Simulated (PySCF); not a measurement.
Rows and methods have been separated. Pair them.

Species: ethylisocyanate, C3H5NO.
SMILES: `CCN=C=O`

The closed-shell ground state was solved 4 times with PySCF (density fitting, gas phase), always in the pcSseg-2 basis (250 functions), with these functionals: B3LYP, HF, KT3 and mPW1PW91. Isolated species at its PBE0-D3(BJ)/def2-SVP geometry (one conformer only).

```csv
row,total energy (Eh),HOMO (eV),LUMO (eV),dipole (D)
P,-245.9162,-11.33,2.42,3.55
Q,-251.1046,-6.73,-0.55,3.14
R,-247.3401,-8.03,0.32,3.30
S,-247.4124,-7.78,0.02,3.30
```

**Question.** Which functional belongs to which row?

**Answer.** P = HF, Q = KT3, R = mPW1PW91, S = B3LYP. By rising HOMO–LUMO gap: KT3 (GGA) 6.18 eV; B3LYP (global hybrid, 20 % exact exchange) 7.80 eV; mPW1PW91 (global hybrid, 25 % exact exchange) 8.35 eV; HF (all exact exchange) 13.75 eV. Total energies of different functionals aren't bounds to one another; each is stationary for its own functional.

Conformer computed: `[CH3:1][CH2:2][N:3]=[C:4]=[O:5]`: C1–C2–N3–C4 -7°.

Wall-clock times with 10 atoms in the input: HF/pcSseg-2 NMR shielding, 11 s; mPW1PW91/pcSseg-2 NMR shielding, 19 s; B3LYP/pcSseg-2 NMR shielding, 21 s; KT3/pcSseg-2 NMR shielding, 27 s. They ran on one thread of Arm Neoverse V2. This isn't a like-for-like benchmark. The hosts were shared, so the times are rough.
